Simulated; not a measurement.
`OC(O)=CF`. The species carries charge 0 and has multiplicity 1.

Z-matrix (Å, degrees):
```
C
O 1 1.339
C 1 1.329 2 122.5
O 1 1.348 2 113.2 3 178.8
H 2 0.964 1 107.9 3 158.6
F 3 1.359 1 117.7 2 176.0
H 3 1.077 1 126.3 2 -2.6
H 4 0.965 1 108.3 2 177.5
```

Question: List the harmonic frequencies (cm⁻¹, unscaled) at PBE0-D4/def2-TZVP. (An estimate is asked.)

Answer: Computed: 172, 250, 308, 410, 488, 633, 638, 685, 966, 1112, 1210, 1232, 1351, 1438, 1834, 3292, 3824, 3838.

Question: Is this a minimum?

Answer: Yes, all 18 modes are real.

Question: Give the ideal-gas thermochemistry at 298.15 K and 1 bar (rigid rotor, harmonic oscillator; point group C1, symmetry number 1).

Answer: Zero-point energy 141.6 kJ/mol; H(298) − E = 158.3 kJ/mol; entropy 304.9 J/(mol·K), of which translation 163.2, rotation 106.0, vibration 35.7; G(298) − E = 67.4 kJ/mol.

Question: And at 400, 500, 600, 800 and 1000 K?

Answer: 
```
T (K)  H − E (kJ/mol)  S (J/mol/K)  G − E (kJ/mol)
  400           167.6        331.8            34.9
  500           178.2        355.3             0.5
  600           189.8        376.5           -36.1
  800           215.5        413.4          -115.2
 1000           243.5        444.6          -201.1
```

Question: Rotational constants (cm⁻¹)?

Answer: 0.3649, 0.1324, 0.09732.

Wall times of runs on this molecule (8 atoms): PBE0-D4/def2-TZVP relaxation, 32 s; PBE0-D4/def2-TZVP vibrational analysis, 64 s. They ran on 2 threads of Intel Xeon Platinum 8581C. The hosts were shared, so the times are rough. The program was a development build.
